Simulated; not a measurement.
The structure below was handed to an optimiser as a first guess. CH2 (intended: SMILES [CH2]), every atom displaced at random, sigma 0.10 A.

```xyz
3

C     -0.0658     0.3033     0.0672
H     -0.9460    -0.2197     0.0601
H      1.0119    -0.0836    -0.1273
```
Charge 0, spin multiplicity 3.

### Question
Does this structure survive relaxation with frozen-core MP2/cc-pVDZ, unrestricted as run, and what comes out?

### Answer
After 5 energy evaluations the energy has fallen by 4.25 kcal/mol and the intended bonds are there. The end point (C2v): minimum.

Final geometry:
```xyz
3

C     -0.0178     0.2906     0.0594
H     -0.9785    -0.2246     0.0627
H      0.9964    -0.0659    -0.1221
```

At the end point <S²> of the reference = 2.02. The multiplicity was held at 3; other spin states were not compared, but the triplet is the known ground state of methylene. Bonds are judged by distance (1.2 times the sum of covalent radii, 1.32 for bridging hydrogen, 1.5 where pieces are held stiffly; atoms across a flat four-ring of two O, N, S or halogen bridges, and doubly bridged s-block atoms, are not joined).
